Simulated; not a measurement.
Input file:

```yaml
crystal:
  periodic: [false, false, false]
  atoms:
    - {symbol: C, position_ang: [0.000000, 0.000000, -2.345767]}
    - {symbol: P, position_ang: [0.000000, 0.000000, 0.089271]}
    - {symbol: H, position_ang: [0.000000, 0.000000, 2.256496]}
basis:
  gaussian: {orbitals: 6-31G}
hamiltonian: {pseudopotentials: {relativity: scalar}}
correlation: {active_space: {window: {electrons: 6, orbitals: 3}, states: [{multiplicity: 1, weights: [0.5, 1, 0.5]}], root: 2}}
accuracy: high
output: {forces: true}
```

```sh
$ dft run in.yaml --threads 1 --pin off --events-out ev --progress --plain --max-ram 2393MiB
```

Log:

```
502 factors; integrals over basis functions are off by at most 3.3e-9 eV
mean field evaluation 1: about -10317.1656 eV, gradient 3.4e1 eV
mean field evaluation 2: about -10317.1664 eV, gradient 3.4e1 eV
mean field evaluation 4: about -10321.5766 eV, gradient 2.5e1 eV
mean field evaluation 8: about -10323.7615 eV, gradient 5.1e-1 eV
mean field evaluation 16: about -10324.6965 eV, gradient 3.4e0 eV
mean field evaluation 32: about -10323.7868 eV, gradient 3.2e0 eV
mean field evaluation 64: about -10324.2375 eV, gradient 2.8e-8 eV
mean field evaluation 96: about -10325.2231 eV, gradient 1.7e-1 eV
mean field evaluation 128: about -10324.2490 eV, gradient 1.9e-4 eV
mean field evaluation 160: about -10324.2375 eV, gradient 1.3e-5 eV
mean field evaluation 192: about -10323.7625 eV, gradient 9.1e-6 eV
mean field -10325.22236120 eV, -379.4449230870 hartree, gradient 1.5e-8 eV, S^2 0.000000; 14 other end points of the search recorded, 0 dependent functions left out
reference -10325.22236120 eV, -379.4449230870 hartree; 11, 11 occupied and 13, 13 virtual orbitals, 502 factors
Error: 3 states are sought, and the space of determinants holds 1 states of this symmetry and spin
```

The run gave no result to rely on (stopped by an error).

Ran on 1 thread of Arm Neoverse V2, shared host: 0.42 s wall, 0.15 GiB peak host memory.
